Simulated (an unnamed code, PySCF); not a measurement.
System: silicon atom, Si, net charge 0, triplet state.

Total electronic energies in hartree. Cores are frozen in the correlated levels unless marked. Open shells are spin-unrestricted. No spin-orbit coupling. Non-relativistic. Basis-set limits of correlation are two-point, X^-3; Hartree-Fock from the larger set (for Q and 5 zeta extrapolated as (X+1)exp(-9√X)).

```json
[
 {"level": "HF/STO-3G", "program": "unnamed code", "energy (Eh)": "-285.46622"},
 {"level": "BP86/def2-TZVPD", "program": "PySCF", "energy (Eh)": "-289.39637"},
 {"level": "PBE0/6-31G*", "program": "unnamed code", "energy (Eh)": "-289.22995"},
 {"level": "PBE0/def2-SVP", "program": "unnamed code", "energy (Eh)": "-289.15194"},
 {"level": "MP2/6-31G*", "program": "unnamed code", "energy (Eh)": "-288.87203"},
 {"level": "MP2/cc-pV5Z", "program": "unnamed code", "energy (Eh)": "-288.92033"},
 {"level": "SCS-MP2/def2-TZVPPD", "program": "unnamed code", "energy (Eh)": "-288.90998"},
 {"level": "CCSD/cc-pVTZ", "program": "unnamed code", "energy (Eh)": "-288.93068"},
 {"level": "CCSD(T)/CBS(cc-pV(Q+d)Z,cc-pV(5+d)Z)", "program": "unnamed code", "energy (Eh)": "-288.9401"}
]
```

Totals of different functionals don't rank their quality; only differences between species are comparable.

The unnamed code is a quantum-chemistry and plane-wave program.
